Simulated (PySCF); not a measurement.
Several species in one continuum solvent.

All values: PBE0/pcSseg-1 (PySCF, non-relativistic), each on one gas-phase PBE0-D3(BJ)/def2-SVP geometry that isn't relaxed in the solvent. The solvent is an IEF-PCM continuum (van der Waals radii × 1.2). The model holds no explicit solvent molecules, cavitation or dispersion.

Question: Order them by E(solvent) − E(gas) in chloroform (ε = 4.711), most negative first (kJ/mol).
A. `[F:1][CH2:2][O:3][c:4]1[cH:5][cH:6][cH:7][cH:8][cH:9]1` with F1–C2–O3–C4 -77°, C2–O3–C4–C5 22° (PhOCH2F)
B. `[CH3:1][O:2][CH2:3][P@H+:4]([CH3:5])[CH:6]1[CH2:7][CH2:8]1` (charge +1) with C1–O2–C3–P4 -179°, O2–C3–P4–C5 -51°, C3–P4–C6–C7 -83°
C. `C1=C[C@H]2CC[C@@H]1C2`
D. `CC#N`
E. `[OH:1][CH2:2][c:3]1[cH:4][cH:5][c:6]([F:7])[cH:8][cH:9]1` with H–O1–C2–C3 59°, O1–C2–C3–C4 30°
F. `[CH3:1][O:2][B:3]([O:4][CH3:5])[B:6]([Cl:7])[Cl:8]` with C1–O2–B3–O4 -179°, O2–B3–O4–C5 -1°

Answer: B (-173.7), D (-20.4), E (-18.5), A (-15.0), F (-10.4), C (-4.0).

```tsv
SMILES	charge	ΔE (kJ/mol)	polarisation term (kJ/mol)	HOMO shift (eV)	dipole gas (D)	dipole solvent (D)	atoms
COC[P@H+](C)C1CC1	1	-173.7	-176.4	+3.03	–	–	22
CC#N	0	-20.4	-24.2	-0.09	3.98	4.78	6
OCc1ccc(F)cc1	0	-18.5	-20.0	+0.06	1.36	1.69	16
FCOc1ccccc1	0	-15.0	-16.3	-0.02	1.56	1.81	16
COB(OC)B(Cl)Cl	0	-10.4	-11.2	-0.02	2.40	2.74	14
C1=C[C@H]2CC[C@@H]1C2	0	-4.0	-4.3	0.00	0.36	0.49	17
```

The ion comes first with 173.7 kJ/mol, the neutral species gain 20.4 at most. The polarisation term is half the interaction of the solute with the induced surface charges. No dipole is given for ions, as it depends on the origin.

Cost: 12 timed runs behind this (PBE0/pcSseg-1 NMR shielding; inputs of 6 to 22 atoms) needed 2.6 to 70 s of wall time each (median 36 s), on one thread of Arm Neoverse V1 or Intel Xeon Platinum 8488C (where recorded). Some hosts were shared with other jobs, which can slow a run.
